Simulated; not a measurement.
Input file for the program: R-CAM-B3LYP/def2-TZVPPD on CH3F (SMILES CF). Files ending in .json are basis or fitting sets from the Basis Set Exchange.

Input:
```yaml
crystal:
  periodic: [false, false, false]
  atoms:
    - {symbol: C, position_ang: [0.08672985, -0.71236164, -0.22889416]}
    - {symbol: F, position_ang: [0.32033012, 0.51066980, 0.40338687]}
    - {symbol: H, position_ang: [-0.02825051, -1.47859878, 0.53634464]}
    - {symbol: H, position_ang: [-0.82289845, -0.62502595, -0.82320302]}
    - {symbol: H, position_ang: [0.93838050, -0.93642624, -0.87133675]}
basis:
  gaussian:
    orbitals: def2-TZVPPD.json
hamiltonian:
  xc: {name: CAM-B3LYP}
scf: {lower_state_search: off}
```

The head of its log:

```
WARN dft: RAYON_NUM_THREADS=1 ignored (pool sized by the plan → 1); use --threads N
Functional definition: CAM-B3LYP
these checks for a lower state are left out or cut short: stability, starts, cluster_reference, orbital_swaps, neighbouring_geometries, increment
integrals: 0.03 GiB planned
548 factors; their error is unknown
integrals: 0.06 GiB planned
186 factors; integrals over basis functions are off by at most 2.4e-5 eV
mean field: 0.38 GiB planned
mean field evaluation 1: about -3801.5229 eV, gradient 2.9e1 eV
mean field evaluation 2: about -3801.8886 eV, gradient 2.8e1 eV
```

Question: What total energy does the run end on?

Answer: -139.7586 hartree.
